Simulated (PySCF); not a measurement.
# CHP (methylidynephosphane) at B2PLYP/cc-pVTZ

What is the vertical singlet–triplet gap of CHP (methylidynephosphane) at B2PLYP/cc-pVTZ? Input form: a Python script.

Program for the calculation: PySCF 2.14.0.

3 further runs of the same task are left out: 3 set aside as unsound or not needed.

### Step 1. The structure to begin with

CHP: 3 atoms, total charge 0, spin state singlet. SMILES: `C#P`. The coordinates come from a GFN2-xTB relaxation.

Bond lengths: C1–P2 1.547 Å, C1–H3 1.056 Å. Angles: P2–C1–H3 179.7°.

### Step 2. A single-point energy at B2PLYP/cc-pVTZ

mol.xyz

```xyz
3
CHP
C     -0.137100     0.059840    -0.066440
P      1.149220    -0.512680     0.574210
H     -1.012120     0.452840    -0.507770
```

calc.py

```python
from pyscf import gto, dft, mp

system = gto.M(
    atom='mol.xyz',
    charge=0,
    verbose=3,
    max_memory=1860,
    spin=0,
    basis='cc-pvtz',
)

mf = dft.RKS(system)
mf.xc = '0.53*HF + 0.47*B88, 0.73*LYP'
mf.grids.level = 5
mf.conv_tol = 1e-10
mf.kernel()
if not mf.converged:
    mf = mf.newton().run(mf.mo_coeff, mf.mo_occ)

pt = mp.MP2(mf, frozen=6).run()
etot = mf.e_tot + 0.27 * pt.e_corr
print('PT2 part  %.8f' % (0.27 * pt.e_corr))
print('E(%s) = %.9f' % ('B2PLYP', etot))
```

On the command line:

```
$ OMP_NUM_THREADS=1 python calc.py
```

The log of the run:

```text
converged SCF energy = -379.766339293246
E(RMP2) = -380.152416078335  E_corr = -0.386076785088264
E(SCS-RMP2) = -380.148521940289  E_corr = -0.382182647043085
PT2 part  -0.10424073
E(B2PLYP) = -379.870580025
```

Wall time 6.3 s (1 thread of Arm Neoverse V1, shared host); peak memory 0.36 GiB.

### Step 3. The triplet at the same level

run.py

```python
from pyscf import gto, dft, mp

system = gto.Mole()
system.atom = '''
C     -0.137100     0.059840    -0.066440
P      1.149220    -0.512680     0.574210
H     -1.012120     0.452840    -0.507770
'''
system.max_memory = 1860
system.spin = 2
system.verbose = 4
system.charge = 0
system.basis = 'cc-pvtz'
system.build()

calc0 = dft.UKS(system)
calc0.xc = '0.53*HF + 0.47*B88, 0.73*LYP'
calc0.grids.level = 5
calc0.conv_tol = 1e-10
calc0.kernel()
if not calc0.converged:
    calc0 = calc0.newton().run(calc0.mo_coeff, calc0.mo_occ)

pt = mp.MP2(calc0, frozen=6).run()
e_tot = calc0.e_tot + 0.27 * pt.e_corr
print('PT2 part  %.8f' % (0.27 * pt.e_corr))
print('Final energy', e_tot)
```

On the command line:

```
$ OMP_NUM_THREADS=1 python run.py
```

The log of the run:

```text
PySCF version 2.14.0

[INPUT] num. atoms = 3
[INPUT] num. electrons = 22
[INPUT] charge = 0
[INPUT] spin (= nelec alpha-beta = 2S) = 2
[INPUT] symmetry False subgroup None
[INPUT] Mole.unit = angstrom
[INPUT] Symbol           X                Y                Z      unit          X                Y                Z       unit  Magmom
[INPUT]  1 C     -0.137100000000   0.059840000000  -0.066440000000 AA   -0.259081451678   0.113081211294  -0.125553403716 Bohr   0.0
[INPUT]  2 P      1.149220000000  -0.512680000000   0.574210000000 AA    2.171711056873  -0.968824789542   1.085099637987 Bohr   0.0
[INPUT]  3 H     -1.012120000000   0.452840000000  -0.507770000000 AA   -1.912629605195   0.855743578248  -0.959546234270 Bohr   0.0

nuclear repulsion = 36.8451916548762
number of shells = 24
number of NR pGTOs = 117
number of NR cGTOs = 78
basis = cc-pvtz
ecp = {}

[... 34 lines left out ...]
[... the frontier-level lines of each cycle are left out ...]
[... 1 line left out ...]
[... 1 line left out ...]
[... 58 lines left out ...]
converged SCF energy = -379.650605456713  <S^2> = 2.0192888  2S+1 = 3.0128318
[... 1 line left out ...]
******** <class 'pyscf.mp.ump2.UMP2'> ********
nocc = (np.int64(6), np.int64(4)), nmo = (72, 72)
frozen orbitals 6
E(UMP2) = -379.948160963908  E_corr = -0.297555507194639
E(SCS-UMP2) = -379.948306248221  E_corr = -0.29770079150763
E_corr(same-spin) = -0.0684990197606963
E_corr(oppo-spin) = -0.229056487433942
PT2 part  -0.08033999
Final energy -379.73094544365557
```

Wall time 14 s (1 thread of Arm Neoverse V1, shared host); peak memory 0.38 GiB.

### Step 4. Outcome

At B2PLYP/cc-pVTZ, 6 core orbitals frozen:

| quantity | value |
| --- | --- |
| singlet: total energy | -379.87058 Eh |
| singlet: dipole moment (SCF part) | 0.38 D |
| singlet: HOMO energy (SCF part's orbitals) | -8.88 eV |
| singlet: LUMO energy (SCF part's orbitals) | -0.05 eV |
| singlet: HOMO–LUMO gap (SCF part's orbitals) | 8.83 eV |
| triplet: total energy | -379.73095 Eh |
| triplet: dipole moment (SCF part) | 1.14 D |
| triplet: HOMO energy (SCF part's orbitals) (highest over α and β) | -5.57 eV |
| triplet: LUMO energy (SCF part's orbitals) (lowest over α and β) | -3.13 eV |
| triplet: ⟨S²⟩ | 2.019 |
| vertical energy of the triplet above the singlet | 3.800 eV |

What this shows: At this shape the triplet lies 3.80 eV (367 kJ/mol) above the singlet. Mulliken charges (triplet) run from -0.28 on C1 to +0.20 on H3; they depend strongly on the basis.
